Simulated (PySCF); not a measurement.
Species: C₃H₆N₂.
SMILES: `C(=N\N)/C=C`

Torsions of this conformer, `[CH2:1]=[CH:2]/[CH:3]=[N:4]/[NH2:5]`: C1–C2–C3–N4 179°, H–N5–N4–C3 17°, H–N5–N4–C3 158°.

The closed-shell ground state was solved at several levels (PySCF, density fitting, gas phase, non-relativistic). The structure is a single GFN2-xTB conformer in the gas phase; no vibrational or solvent corrections.

```json
{"level": "PBE0/pcSseg-1", "basis functions": "115", "total energy (Eh)": "-227.0721", "HOMO (eV)": "-6.11", "LUMO (eV)": "-0.63", "gap (eV)": "5.48", "dipole (D)": "2.14"}
{"level": "wB97X-D/def2-SVPD", "basis functions": "148", "total energy (Eh)": "-227.1341", "HOMO (eV)": "-7.93", "LUMO (eV)": "0.98", "gap (eV)": "8.91", "dipole (D)": "1.99"}
```

Q: Estimate the row for B3LYP/pcJ-1, a basis of 195 functions; the other rows only guide the guess.

A: Total energy -227.3852 Eh, HOMO -5.88 eV, LUMO -0.82 eV, gap 5.06 eV, dipole 2.13 D.

Q: Over all these levels, which gives the widest orbital gap and which the narrowest?

A: wB97X-D/def2-SVPD (range-separated hybrid) has the widest, 8.91 eV, and B3LYP/pcJ-1 (global hybrid, 20 % exact exchange) the narrowest, 5.06 eV. Functional and basis both differ between the two, so the spread mixes both effects.

Q: How far do the dipole and the HOMO energy spread over the levels?

A: The dipole runs from 1.99 to 2.14 D (mean 2.09 D) and the HOMO from -7.93 to -5.88 eV.

The pairwise dispersion term of wB97X-D wasn't added to the energies; at a given geometry it leaves orbitals and properties as they are.

Wall time of the runs with 11 atoms in the input: TDDFT wB97X-D/def2-SVPD, 12 s on one thread of Arm Neoverse V2; PBE0/pcSseg-1 NMR shielding, 22 s on one thread (processor not recorded); B3LYP/pcJ-1 indirect spin-spin coupling, 48 s on one thread (processor not recorded). The times give a sense of scale, and aren't a controlled comparison. Some hosts were shared with other jobs.
